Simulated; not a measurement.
Cartesian coordinates in Å:
```
C 0.3424 -0.6778 -0.0925
C -0.2067 0.4990 0.1309
F 0.1014 1.2452 1.1805
Cl -1.3778 1.2514 -0.8606
H 1.0767 -1.0626 0.6018
H 0.0640 -1.2552 -0.9600
```

The species carries charge 0 and has multiplicity 1.

Q: List the ωB97M-V/def2-TZVPP orbital energies in eV (the Gaussian-basis code of the program). (An estimate is asked.)

A: The calculation gave: Occupied: -2772.74, -678.65, -285.55, -281.81, -263.11, -200.65, -200.43, -200.42, -37.96, -27.67, -24.29, -20.01, -17.53, -16.93, -16.73, -14.52, -13.86, -12.85, -11.95, -9.87. Lowest empty: 2.09, 3.12, 3.57, 4.31, 5.11, 6.02, 6.57, 7.70.

Wall-clock times of runs on this molecule (6 atoms): B97M-V/def2-TZVPP single point, 7 s; wB97M-V/def2-TZVPP single point, 12 s. They ran on 2 threads (processor not recorded). The program was a development build.
